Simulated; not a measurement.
Born–Oppenheimer molecular dynamics of CH3SSi (6 atoms, charge 0, multiplicity 2). It starts at the highest image of a converged band, a first-order saddle point between two minima.

Level of theory: UKS BLYP/def2-SVPD.

```json
{"ensemble": "NVE (velocity Verlet)", "time step": "0.5 fs", "steps asked": "200", "starting velocities drawn for": "300 K", "seed": "11693"}
```

First frame:

```xyz
6
Properties=species:S:1:pos:R:3
Si -0.839 0.331 -0.611
C 0.282 -0.186 0.589
S 1.288 -0.332 1.985
H -1.269 -0.638 -1.658
H -0.997 1.773 -0.972
H 1.535 -0.948 0.667
```

Q: What does the run give?

A: All steps were run.

- steps done: 200
- time covered: 100 fs
- mean temperature over the second half: 2591 K
- spread of the potential energy over the second half: 71.6 meV per atom
- mean potential energy of the second half above the start: -197.9 meV per atom

The conserved energy stayed within 3.5 meV per atom of its start (net change -0.58 meV per atom), so there is no drift, though single steps change it by up to 22 meV in the whole system, a sign of fast motions only just resolved. The system heated up, since it started high on the potential surface and ran downhill. A run of 0.1 ps of so small a system gives no equilibrium averages.

Q: What happens to the structure?

A: The step under study would form C2–H6 and break S3–H6. These pairs go: C2–H6 1.47 → 1.25 Å, S3–H6 1.48 → 2.57 Å. In the last frame they stand as after the step (other bonds may differ from the relaxed reactants and products). These pairs come and go: their bonding changes 14 times, last at 92 of 100 fs, so the outcome isn't settled. Also joined: Si1–S3 3.42 → 2.64 Å. It ends as one piece, CH3SSi. Pairs count as bonded within 1.25 times the sum of covalent radii (0.12 Å more for H–H). The details hang on the random start.

Q: How do temperature and energy run in time?

A: 
```csv
time (fs),T (K),potential energy less start (eV),conserved less start (meV/atom)
0.0,300,0.000,0.00
3.0,249,0.027,0.03
6.0,224,0.039,0.05
9.0,379,-0.040,0.10
12.0,1132,-0.429,0.16
15.0,2664,-1.223,-0.15
18.0,3224,-1.516,-0.64
21.0,1555,-0.648,0.06
24.0,494,-0.099,0.18
27.0,1122,-0.423,0.25
30.0,3211,-1.511,-0.94
33.0,3680,-1.754,-1.02
36.0,1886,-0.819,0.17
39.0,1184,-0.455,0.26
42.0,2479,-1.135,-1.42
45.0,3146,-1.480,-1.34
48.0,3216,-1.509,-0.13
51.0,1877,-0.815,0.14
54.0,2293,-1.030,0.14
57.0,2926,-1.376,-3.05
60.0,3296,-1.568,-3.21
63.0,2377,-1.073,0.09
66.0,1648,-0.696,0.19
69.0,3138,-1.467,-0.02
72.0,2799,-1.298,-0.90
75.0,3430,-1.629,-1.81
78.0,1702,-0.723,0.37
81.0,2978,-1.385,-0.05
84.0,3924,-1.881,-1.14
87.0,3135,-1.473,-1.24
90.0,1184,-0.455,0.34
93.0,1756,-0.752,0.10
96.0,2851,-1.322,-0.48
99.0,3544,-1.687,-1.65
```

Run time: 7.3 min on 2 threads of Arm Neoverse V2 (shared host), peak memory 0.19 GiB.
